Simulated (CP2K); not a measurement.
# C3H2O (2-cyclopropen-1-one): PBE/def2-SVPD

Aim: the vertical singlet–triplet gap of C3H2O (2-cyclopropen-1-one) at PBE/def2-SVPD, from 2 runs. 

The calculation is run with CP2K 2026.2.

2 further runs of the same task are left out: 1 that didn't finish, 1 set aside as unsound or not needed.

### Step 1. Starting point

C3H2O has 6 atoms, charge 0, and is taken as a singlet. As SMILES, `O=c1cc1`. Geometry: relaxed at PBE0-D4/def2-TZVP.

Bond lengths: O1–C2 1.196 Å, C2–C3 1.424 Å, C2–C4 1.424 Å, C3–C4 1.339 Å, C3–H5 1.083 Å, C4–H6 1.083 Å. Angles: O1–C2–C3 152.0°, O1–C2–C4 152.0°, C3–C2–C4 56.1°, C2–C3–C4 62.0°, C2–C4–C3 62.0°, C2–C3–H5 154.0°, C4–C3–H5 144.1°, C2–C4–H6 154.0°, C3–C4–H6 144.1°.

### Step 2. A single-point energy at PBE/def2-SVPD

molecule.xyz

```xyz
6

O     -0.019410    -1.860760     0.851810
C     -0.008060    -0.772930     0.353820
C      0.589100     0.229390    -0.462270
C     -0.581400     0.509900     0.123850
H      1.361720     0.623210    -1.110520
H     -1.341940     1.271190     0.243330
```

qs.inp

```
&GLOBAL
  PROJECT qs
  RUN_TYPE ENERGY
  PRINT_LEVEL MEDIUM
&END GLOBAL

&FORCE_EVAL
  METHOD QUICKSTEP
  &DFT
    BASIS_SET_FILE_NAME ./def2_svpd.basis
    POTENTIAL_FILE_NAME POTENTIAL
    CHARGE 0
    MULTIPLICITY 1
    ! Quickstep
    &QS
      METHOD GAPW
      EPS_DEFAULT 1.0E-10
    &END QS
    ! real-space grids
    &MGRID
      CUTOFF 280
      REL_CUTOFF 50
      NGRIDS 4
    &END MGRID
    &POISSON
      PERIODIC NONE
      POISSON_SOLVER MULTIPOLE
    &END POISSON
    &SCF
      SCF_GUESS ATOMIC
      EPS_SCF 1.0E-06
      MAX_SCF 40
      &OT ON
        MINIMIZER CG
        PRECONDITIONER FULL_SINGLE_INVERSE
        LINESEARCH 3PNT
      &END OT
      &OUTER_SCF
        EPS_SCF 1.0E-06
        MAX_SCF 10
      &END OUTER_SCF
    &END SCF
    &XC
      &XC_FUNCTIONAL
        &GGA_X_PBE
        &END GGA_X_PBE
        &GGA_C_PBE
        &END GGA_C_PBE
      &END XC_FUNCTIONAL
    &END XC
    ! extra output
    &PRINT
      &MOMENTS
        PERIODIC F
        REFERENCE COM
        MAX_MOMENT 1
      &END MOMENTS
      &MO_CUBES
        NLUMO 5
        NHOMO -1
        WRITE_CUBE F
      &END MO_CUBES
      &LOWDIN ON
      &END LOWDIN
      &HIRSHFELD OFF
      &END HIRSHFELD
    &END PRINT
  &END DFT
  &SUBSYS
    ! vacuum box
    &CELL
      ABC [angstrom] 11.3 11.7 10.6
      PERIODIC NONE
    &END CELL
    &TOPOLOGY
      COORD_FILE_NAME molecule.xyz
      COORD_FILE_FORMAT XYZ
      &CENTER_COORDINATES
      &END CENTER_COORDINATES
    &END TOPOLOGY
    &KIND O
      BASIS_SET def2-SVPD
      POTENTIAL ALL
      LEBEDEV_GRID 194
      RADIAL_GRID 100
    &END KIND
    &KIND C
      BASIS_SET def2-SVPD
      POTENTIAL ALL
      LEBEDEV_GRID 194
      RADIAL_GRID 100
    &END KIND
    &KIND H
      BASIS_SET def2-SVPD
      POTENTIAL ALL
      LEBEDEV_GRID 194
      RADIAL_GRID 100
    &END KIND
  &END SUBSYS
&END FORCE_EVAL
```

Command:

```console
$ OMP_NUM_THREADS=1 cp2k.psmp -i qs.inp > qs.out 2>&1
```

The log of the run:

```text
CP2K| version string:                                       CP2K version 2026.2
[...]
 GLOBAL| Method name                                                        CP2K
[...]
 GLOBAL| Run type                                                         ENERGY
[...]
 DFT| Spin restricted Kohn-Sham (RKS) calculation                            RKS
 DFT| Multiplicity                                                             1
[...]
 DFT| Charge                                                                   0
[...]
 FUNCTIONAL| GGA_X_PBE:
[...]
 FUNCTIONAL| GGA_C_PBE:
[...]
 QS| Method:                                                                GAPW
[...]
 QS| Density cutoff [a.u.]:                                                140.0
[...]
 QS| Relative density cutoff [a.u.]:                                        25.0
[...]
                             - Atoms:                                          6
[...]
                             - Spherical basis functions:                     99
[...]
 Number of electrons:                                                         28
[...]
     1 OT CG       0.64E-01    1.3     0.49990590      -180.7515502160 -1.81E+02
[...]
     9 OT CG       0.71E-02    1.2     0.00000095      -190.2978783673 -7.87E-12
  *** SCF run converged in     9 steps ***
[...]
  Overlap energy of the core charge distribution:               0.00001025970088
  Self energy of the core charge distribution:               -163.06930800276095
  Core Hamiltonian energy:                                    -27.33239715762767
  Hartree energy:                                              57.73270192485174
  Exchange-correlation energy:                                -10.28074885735784
[...]
                     Mulliken Population Analysis
 #  Atom  Element  Kind  Atomic population                           Net charge
       1     O        1          8.416682                             -0.416682
       2     C        2          5.406235                              0.593765
       3     C        2          5.825266                              0.174734
       4     C        2          5.824800                              0.175200
       5     H        3          1.263460                             -0.263460
       6     H        3          1.263558                             -0.263558
 # Total charge                             28.000000                  0.000000
[...]
  Dipole moment [Debye]
    X=  0.3865110E-01 Y=  0.3755564E+01 Z= -0.1722898E+01  Total=      4.1320855
[...]
 HOMO - LUMO gap [eV] :    3.264966
 ENERGY| Total FORCE_EVAL ( QS ) energy [hartree]           -190.297878367266151
[...]
```

It took 4 min on 1 thread of Arm Neoverse V1, shared host; peak memory 0.72 GiB.

### Step 3. The triplet at the same level

run.inp

```
&GLOBAL
 PROJECT run
 RUN_TYPE ENERGY
 PRINT_LEVEL MEDIUM
&END GLOBAL

&FORCE_EVAL
 METHOD QUICKSTEP
 &DFT
  BASIS_SET_FILE_NAME ./def2_svpd.basis
  POTENTIAL_FILE_NAME POTENTIAL
  CHARGE 0
  MULTIPLICITY 3
  LSD T
  &QS
   METHOD GAPW
   EPS_DEFAULT 1.0E-10
  &END QS
  &MGRID
   CUTOFF 280
   REL_CUTOFF 50
   NGRIDS 4
  &END MGRID
  &POISSON
   PERIODIC NONE
   POISSON_SOLVER MULTIPOLE
  &END POISSON
  # SCF settings
  &SCF
   SCF_GUESS ATOMIC
   EPS_SCF 1.0E-06
   MAX_SCF 40
   &OT ON
    MINIMIZER CG
    PRECONDITIONER FULL_SINGLE_INVERSE
   &END OT
   &OUTER_SCF
    EPS_SCF 1.0E-06
    MAX_SCF 5
   &END OUTER_SCF
  &END SCF
  # exchange and correlation
  &XC
   &XC_FUNCTIONAL
    &GGA_X_PBE
    &END GGA_X_PBE
    &GGA_C_PBE
    &END GGA_C_PBE
   &END XC_FUNCTIONAL
  &END XC
  &PRINT
   &MOMENTS
    PERIODIC F
    REFERENCE COM
    MAX_MOMENT 1
   &END MOMENTS
   &MO_CUBES
    NLUMO 3
    NHOMO -1
    WRITE_CUBE F
   &END MO_CUBES
   &LOWDIN ON
   &END LOWDIN
   &HIRSHFELD OFF
   &END HIRSHFELD
   &MO_MOLDEN ON
    NDIGITS 8
    NLUMO 3
   &END MO_MOLDEN
  &END PRINT
 &END DFT
 # atoms, cell and kinds
 &SUBSYS
  # vacuum box
  &CELL
   ABC [angstrom] 11.3 11.7 10.6
   PERIODIC NONE
  &END CELL
  &COORD
   O      5.620700     4.284025     6.281165
   C      5.632050     5.371855     5.783175
   C      6.229210     6.374175     4.967085
   C      5.058710     6.654685     5.553205
   H      7.001830     6.767995     4.318835
   H      4.298170     7.415975     5.672685
  &END COORD
  &KIND O
   BASIS_SET def2-SVPD
   POTENTIAL ALL
   LEBEDEV_GRID 194
   RADIAL_GRID 100
  &END KIND
  &KIND C
   BASIS_SET def2-SVPD
   POTENTIAL ALL
   LEBEDEV_GRID 194
   RADIAL_GRID 100
  &END KIND
  &KIND H
   BASIS_SET def2-SVPD
   POTENTIAL ALL
   LEBEDEV_GRID 194
   RADIAL_GRID 100
  &END KIND
 &END SUBSYS
&END FORCE_EVAL
```

Command:

```console
$ OMP_NUM_THREADS=1 cp2k.psmp -i run.inp > run.out 2>&1
```

The log of the run:

```text
CP2K| version string:                                       CP2K version 2026.2
[...]
 GLOBAL| Method name                                                        CP2K
[...]
 GLOBAL| Run type                                                         ENERGY
[...]
 DFT| Spin unrestricted (spin-polarized) Kohn-Sham calculation               UKS
 DFT| Multiplicity                                                             3
[...]
 DFT| Charge                                                                   0
[...]
 FUNCTIONAL| GGA_X_PBE:
[...]
 FUNCTIONAL| GGA_C_PBE:
[...]
 QS| Method:                                                                GAPW
[...]
 QS| Density cutoff [a.u.]:                                                140.0
[...]
 QS| Relative density cutoff [a.u.]:                                        25.0
[...]
                             - Atoms:                                          6
[...]
                             - Spherical basis functions:                     99
[...]
 Number of electrons:                                                         15
[...]
     1 OT CG       0.80E-01    2.1     0.25992397      -179.7464581228 -1.80E+02
[...]
    14 OT CG       0.97E-02    2.3     0.00000079      -190.1632372013 -1.42E-11
  *** SCF run converged in    14 steps ***
[...]
  Overlap energy of the core charge distribution:               0.00001025970088
  Self energy of the core charge distribution:               -163.06930800276095
  Core Hamiltonian energy:                                    -27.29169774137319
  Hartree energy:                                              57.77769425026410
  Exchange-correlation energy:                                -10.25221134930433
[...]
                     Mulliken Population Analysis
 #  Atom  Element  Kind  Atomic population (alpha,beta) Net charge  Spin moment
       1     O        1         4.368098     3.862498    -0.230596     0.505600
       2     C        2         2.761168     2.755090     0.483743     0.006078
       3     C        2         3.275890     2.568895     0.155215     0.706995
       4     C        2         3.275934     2.568738     0.155328     0.707195
       5     H        3         0.659389     0.622338    -0.281727     0.037051
       6     H        3         0.659522     0.622441    -0.281963     0.037081
 # Total charge and spin       15.000000    13.000000    -0.000000     2.000000
[...]
  Dipole moment [Debye]
    X=  0.1311333E-01 Y=  0.1169000E+01 Z= -0.5362388E+00  Total=      1.2861905
[...]
 HOMO - LUMO gap [eV] :    1.319824
 ENERGY| Total FORCE_EVAL ( QS ) energy [hartree]           -190.163237201270903
[...]
```

It took 8.1 min on 1 thread of Arm Neoverse V1, shared host; peak memory 0.89 GiB.

### Step 4. Summary of results

Level: PBE/def2-SVPD.

```
                                        quantity          value
                           singlet: total energy  -190.29788 Eh
                          singlet: dipole moment         4.13 D
                            singlet: HOMO energy       -5.62 eV
                            singlet: LUMO energy       -2.36 eV
                          singlet: HOMO–LUMO gap        3.26 eV
                           triplet: total energy  -190.16324 Eh
                          triplet: dipole moment         1.29 D
     triplet: HOMO energy (highest over α and β)       -2.33 eV
                                   triplet: ⟨S²⟩          2.009
vertical energy of the triplet above the singlet       3.664 eV
```

**Reading.** At this shape the triplet lies 3.66 eV (84 kcal/mol) above the singlet.
